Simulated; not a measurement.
A run for the program: R-r2SCAN/def2-TZVPPD on CH4O (SMILES CO) with ghost functions, monomers drawn apart or pushed together. Files ending in .json are basis or fitting sets from the Basis Set Exchange.

Input:
```yaml
crystal:
  periodic: [false, false, false]
  atoms:
    - {symbol: C, position_ang: [0.63939292, 0.56344616, 5.42101258]}
    - {symbol: O, position_ang: [-0.05093269, -0.46528792, 4.73826129]}
    - {symbol: H, position_ang: [1.54921768, 0.87655012, 4.89348516]}
    - {symbol: H, position_ang: [0.93066788, 0.17268889, 6.39637470]}
    - {symbol: H, position_ang: [0.01303761, 1.44962178, 5.58079308]}
    - {symbol: H, position_ang: [-0.30112605, -0.13629253, 3.85995179]}
basis:
  gaussian:
    orbitals: def2-TZVPPD.json
    ghost_atoms:
      - {symbol: C, position_ang: [0.30473498, -0.59284309, -0.15162985]}
      - {symbol: O, position_ang: [-0.63316476, 0.23900523, 0.53496838]}
      - {symbol: H, position_ang: [0.06471387, -1.65301963, -0.03585370]}
      - {symbol: H, position_ang: [1.27615295, -0.40581940, 0.30099330]}
      - {symbol: H, position_ang: [0.35465152, -0.34186060, -1.21450076]}
      - {symbol: H, position_ang: [-1.51248885, 0.08859780, 0.17305692]}
hamiltonian:
  xc: {name: r2SCAN}
scf: {lower_state_search: off}
```

The head of its log:

```
WARN dft: RAYON_NUM_THREADS=2 ignored (pool sized by the plan → 2); use --threads N
Functional definition: r2SCAN
these checks for a lower state are left out or cut short: stability, starts, cluster_reference, orbital_swaps, neighbouring_geometries, increment
integrals: 0.16 GiB planned
1140 factors; their error is unknown
mean field: 1.34 GiB planned
mean field evaluation 1: about -3142.7383 eV, gradient 5.5e1 eV
mean field evaluation 2: about -3133.3819 eV, gradient 8.8e1 eV
```

Question: Give the final energy of this run.

Answer: -115.7072 hartree.
